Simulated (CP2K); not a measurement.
**CH7BP− (SMILES C[BH2-]P) at GFN1-xTB**

What is the vertical singlet–triplet gap of CH7BP− at GFN1-xTB? Input form: an ASE script.

Program for the calculation: CP2K 2026.2.

3 further runs of the same task are left out: 1 that didn't finish, 2 set aside as unsound or not needed.

## 1. The system as given

CH7BP− has 10 atoms, charge -1, and is taken as a singlet. SMILES: `C[BH2-]P`. Geometry: relaxed at GFN2-xTB. This is one conformer, not always the lowest.

Bond lengths: C1–B2 1.638 Å, B2–P3 2.018 Å, C1–H4 1.095 Å, C1–H5 1.093 Å, C1–H6 1.093 Å, B2–H7 1.215 Å, B2–H8 1.213 Å, P3–H9 1.386 Å, P3–H10 1.387 Å. Some angles: C1–B2–P3 109.0°, C1–B2–H7 111.7°, C1–B2–H8 112.2°, P3–B2–H7 105.2°, P3–B2–H8 107.4°, B2–C1–H4 111.3°, B2–C1–H5 112.3°, B2–C1–H6 112.2°, B2–P3–H9 97.8°, B2–P3–H10 99.0°.

## 2. Energy and gradient at GFN1-xTB

molecule.xyz reads:

```xyz
10

C     -0.888820     0.675340    -0.759280
B     -0.262620    -0.562590     0.111070
P      1.204330     0.147100     1.301550
H     -1.696100     0.332490    -1.414450
H     -0.141770     1.152530    -1.399220
H     -1.306730     1.458730    -0.122240
H     -1.083890    -1.040730     0.867320
H      0.226540    -1.418380    -0.595520
H      1.756180    -1.071550     1.665050
H      2.192880     0.327060     0.345730
```

job.py reads:

```python
import numpy as np
from ase.io import read
from ase.calculators.cp2k import CP2K

atoms = read("molecule.xyz")
atoms.set_cell([11.9, 10.9, 11.1])
atoms.center()
cp2k_input = """
&FORCE_EVAL
 METHOD QUICKSTEP
 &DFT
  CHARGE -1
  &QS
   METHOD XTB
   EPS_DEFAULT 1.0E-10
   &XTB
    GFN_TYPE 1
    CHECK_ATOMIC_CHARGES F
   &END XTB
  &END QS
  &POISSON
   PERIODIC NONE
   POISSON_SOLVER ANALYTIC
  &END POISSON
  &SCF
   SCF_GUESS ATOMIC
   EPS_SCF 1.0E-07
   MAX_SCF 50
   &OT
    MINIMIZER DIIS
    PRECONDITIONER FULL_ALL
   &END OT
   &OUTER_SCF
    EPS_SCF 1.0E-07
    MAX_SCF 5
   &END OUTER_SCF
  &END SCF
  &PRINT
   &MOMENTS
    PERIODIC F
    REFERENCE COM
    MAX_MOMENT 1
   &END MOMENTS
   &MO_CUBES
    NLUMO 1
    NHOMO -1
    WRITE_CUBE F
   &END MO_CUBES
   &HIRSHFELD OFF
   &END HIRSHFELD
  &END PRINT
 &END DFT
 &SUBSYS
 &END SUBSYS
&END FORCE_EVAL
"""
cp2k = CP2K(command="cp2k.psmp -s", label="run", inp=cp2k_input, basis_set=None, basis_set_file=None, potential_file=None, pseudo_potential=None, xc=None, cutoff=None, max_scf=None, charge=None, uks=False,
            force_eval_method=None, print_level="LOW", poisson_solver=None, stress_tensor=False)
atoms.calc = cp2k
e = atoms.get_potential_energy()
f = atoms.get_forces()
print(f"energy = {e:.6f} eV")
print("forces (eV/angstrom):")
for s, v in zip(atoms.get_chemical_symbols(), f):
    print(f"{s:2s} {v[0]:10.5f} {v[1]:10.5f} {v[2]:10.5f}")
```

Run with:

```console
OMP_NUM_THREADS=1 python job.py
```

What it wrote:

```text
energy = -275.178854 eV
forces (eV/angstrom):
C    -0.09582   -0.10248   -0.07492
B     0.55361    0.16080    0.29140
P    -0.46071    0.69902    0.53034
H    -0.09911   -0.02206   -0.08080
H     0.10214    0.03074   -0.07417
H    -0.05978    0.09451    0.10967
H    -0.31174   -0.13278   -0.02992
H    -0.17129   -0.24608   -0.31981
H     0.15110   -0.58394    0.14602
H     0.39160    0.10227   -0.49782
```

run.out:

```text
CP2K| version string:                                       CP2K version 2026.2
 CP2K| Input file name                                                   run.inp

 GLOBAL| Basis set file name                                           BASIS_SET
 GLOBAL| Potential file name                                           POTENTIAL
 GLOBAL| Coordinate file name                                      __STD_INPUT__
 GLOBAL| Method name                                                        CP2K
 GLOBAL| Project name                                                        run
 GLOBAL| Run type                                                   ENERGY_FORCE
 GLOBAL| FFT library                                                       FFTW3
 GLOBAL| Diagonalization library                                       ScaLAPACK
 GLOBAL| Global print level                                                  LOW
 GLOBAL| Total number of message passing processes                             1
 GLOBAL| Number of threads for this process                                    1
 GLOBAL| CPU model name                                                  UNKNOWN

 GENERATE|  Preliminary Number of Bonds generated:                             0
 GENERATE|  Achieved consistency in connectivity generation.

 *** WARNING in qs_kind_types.F:2330 :: Information provided in the input ***
 *** file regarding BASIS for KIND <C> will be ignored!                   ***

 *** WARNING in qs_kind_types.F:2330 :: Information provided in the input ***
 *** file regarding BASIS for KIND <B> will be ignored!                   ***

 *** WARNING in qs_kind_types.F:2330 :: Information provided in the input ***
 *** file regarding BASIS for KIND <P> will be ignored!                   ***

 *** WARNING in qs_kind_types.F:2330 :: Information provided in the input ***
 *** file regarding BASIS for KIND <H> will be ignored!                   ***

 TOTAL NUMBERS AND MAXIMUM NUMBERS

  Total number of            - Atomic kinds:                                   4
                             - Atoms:                                         10
                             - Shell sets:                                    21
                             - Shells:                                        21
                             - Primitive Cartesian functions:                154
                             - Cartesian basis functions:                     32
                             - Spherical basis functions:                     31

  Maximum angular momentum of the orbital basis functions:                     2

 SCF PARAMETERS         Density guess:                                    ATOMIC
                        --------------------------------------------------------
                        max_scf:                                              50
                        max_scf_history:                                       0
                        max_diis:                                              4
                        --------------------------------------------------------
                        eps_scf:                                        1.00E-07
                        eps_scf_history:                                0.00E+00
                        eps_diis:                                       0.00E+00
                        eps_eigval:                                     1.00E-05
                        --------------------------------------------------------
                        level_shift [a.u.]:                             0.000000
                        --------------------------------------------------------
                        Outer loop SCF in use
                        No variables optimised in outer loop
                        eps_scf                                         1.00E-07
                        max_scf                                                5
                        No outer loop optimization
                        step_size                                       5.00E-01

 Extrapolation method: initial_guess

 Number of electrons:                                                         20
 Number of occupied orbitals:                                                 10
 Number of molecular orbitals:                                                10

 Number of orbital functions:                                                 31
 Number of independent orbital functions:                                     31

 SCF WAVEFUNCTION OPTIMIZATION

  ----------------------------------- OT ---------------------------------------
  Minimizer      : DIIS                : direct inversion
                                         in the iterative subspace
                                         using   7 DIIS vectors
                                         safer DIIS on
  Preconditioner : FULL_ALL            : diagonalization, state selective
  Precond_solver : DEFAULT
  stepsize       :    0.15000000                  energy_gap     :    0.08000000
  eps_taylor     :   0.10000E-15                  max_taylor     :             4
  ----------------------------------- OT ---------------------------------------

  Step     Update method      Time    Convergence         Total energy    Change
  ------------------------------------------------------------------------------
     1 OT DIIS     0.15E+00    0.0     0.02666477       -10.0986834495 -1.01E+01
     2 OT DIIS     0.15E+00    0.0     0.01837420       -10.1090998319 -1.04E-02
     3 OT DIIS     0.15E+00    0.0     0.00640515       -10.1121716192 -3.07E-03
     4 OT DIIS     0.15E+00    0.0     0.00024942       -10.1126360022 -4.64E-04
     5 OT DIIS     0.15E+00    0.0     0.00004098       -10.1126371956 -1.19E-06
     6 OT DIIS     0.15E+00    0.0     0.00000947       -10.1126372405 -4.49E-08
     7 OT DIIS     0.15E+00    0.0     0.00000081       -10.1126372427 -2.16E-09
     8 OT DIIS     0.15E+00    0.0     0.00000021       -10.1126372427 -2.11E-11
     9 OT DIIS     0.15E+00    0.0     0.00000004       -10.1126372427 -1.48E-12

  *** SCF run converged in     9 steps ***

  Core Hamiltonian energy:                                    -10.32931803592760
  Repulsive potential energy:                                   0.10307930824975
  Electronic energy:                                            0.11674127951851
  DFTB3 3rd order energy:                                      -0.00032551042131
  Dispersion energy:                                           -0.00281428412311
  Correction for halogen bonding:                               0.00000000000000

  Total energy:                                               -10.11263724270377

  outer SCF iter =    1 RMS gradient =   0.42E-07 energy =        -10.1126372427
  outer SCF loop converged in   1 iterations or    9 steps

 TB_DIPOLE| Dipole type                                             non-periodic
 TB_DIPOLE| Ref. Point [Bohr]      11.51156402      10.45725734      11.23677827
 TB_DIPOLE| Moment [a.u.]           0.65738877       0.77531055       0.64493053
 TB_DIPOLE| Moment [Debye]          1.67091543       1.97064267       1.63924974
 TB_DIPOLE| Derivative [a.u.]       0.00000000       0.00000000       0.00000000

  Eigenvalues of the occupied subspace spin            1
 ---------------------------------------------
      -0.48203646     -0.40187808     -0.31297863     -0.29820272
      -0.29715453     -0.26596178     -0.22657496     -0.20961902
      -0.19113302     -0.13938013
 Fermi Energy [eV] :   -3.792726

 ENERGY| Total FORCE_EVAL ( QS ) energy [hartree]            -10.112637242703835

 -------------------------------------------------------------------------------
 -                                                                             -
 -                                T I M I N G                                  -
 -                                                                             -
 -------------------------------------------------------------------------------
 SUBROUTINE                       CALLS  ASD         SELF TIME        TOTAL TIME
                                MAXIMUM       AVERAGE  MAXIMUM  AVERAGE  MAXIMUM
 CP2K                                 1  1.0    0.066    0.066    0.305    0.305
 qs_forces                            1  2.0    0.000    0.000    0.123    0.123
 qs_energies                          1  3.0    0.000    0.000    0.120    0.120
 qs_init_subsys                       1  2.0    0.003    0.003    0.107    0.107
 scf_env_do_scf                       1  4.0    0.000    0.000    0.104    0.104
 scf_env_do_scf_inner_loop            9  5.0    0.000    0.000    0.097    0.097
 qs_dispersion_pairpot_init           1  3.0    0.094    0.094    0.094    0.094
 qs_scf_new_mos                       9  6.0    0.000    0.000    0.090    0.090
 qs_scf_loop_do_ot                    9  7.0    0.000    0.000    0.090    0.090
 ot_scf_mini                          9  8.0    0.000    0.000    0.086    0.086
 dbcsr_multiply_generic             232 11.1    0.006    0.006    0.085    0.085
 ot_mini                              9  9.0    0.000    0.000    0.062    0.062
 qs_ot_get_derivative                 9 10.0    0.000    0.000    0.050    0.050
 qs_ot_get_derivative_taylor          9 11.0    0.000    0.000    0.039    0.039
 make_m2s                           464 12.1    0.003    0.003    0.035    0.035
 -------------------------------------------------------------------------------

 -------------------------------------------------------------------------------
```

Run time: 1.4 s. Hardware: 1 thread of Arm Neoverse N1, shared host; peak memory 0.15 GiB.

(Part 1 of 2 ends here.)
